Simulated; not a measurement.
The input, for the program:

```yaml
crystal:
  periodic: [false, false, false]
  atoms:
    - {symbol: S, position_ang: [0.000000, -0.096948, 0.000000]}
    - {symbol: H, position_ang: [0.000000, 1.542074, -1.706146]}
    - {symbol: H, position_ang: [0.000000, 1.542068, 1.706150]}
basis:
  gaussian: {orbitals: cc-pVDZ}
correlation: {method: sc_nevpt2, electrons: outside_noble_gas, active_space: {window: {electrons: 8, orbitals: 6}, shells: [{species: H, l: s, shell: 1}, {species: S, l: s, shell: 3}, {species: S, l: p, shell: 3}]}}
```

```sh
$ dft run in.yaml --threads 1 --pin off --events-out ev --progress --plain --max-ram 2393MiB
```

Output:

```
492 factors; integrals over basis functions are off by at most 1.4e-7 eV
mean field evaluation 1: about -10838.9135 eV, gradient 1.7e1 eV
mean field evaluation 2: about -10838.9151 eV, gradient 1.7e1 eV
mean field evaluation 4: about -10840.8000 eV, gradient 2.6e0 eV
mean field evaluation 8: about -10840.8276 eV, gradient 3.1e-4 eV
mean field evaluation 16: about -10832.7673 eV, gradient 2.7e1 eV
mean field evaluation 32: about -10836.0561 eV, gradient 2.8e-1 eV
mean field evaluation 64: about -10840.8283 eV, gradient 8.1e-1 eV
mean field -10840.82759719 eV, -398.3930660198 hartree, gradient 7.7e-6 eV, S^2 0.000000; 6 other end points of the search recorded, 0 dependent functions left out; unrestricted orbitals would lower it
reference -10840.82759719 eV, -398.3930660198 hartree; 9, 9 occupied and 19, 19 virtual orbitals, 492 factors
state -10844.71399019 eV, -398.5358883282 hartree
state -10844.71399019 eV, -398.5358883282 hartree; corrected -10847.09794772 eV, -398.6234971516 hartree
Total energy: -10847.09794772 eV, -398.6234971516 hartree
Checks for a lower state left out: starts, orbital_swaps
```

Natural occupations: 1.9994 1.9984 1.6557 1.6529 0.3476 0.3459.

For the same geometry and basis full CI lies 708.7 meV lower.

Ran on 1 thread of Arm Neoverse V1, shared host: 0.39 s wall, 0.07 GiB peak host memory.
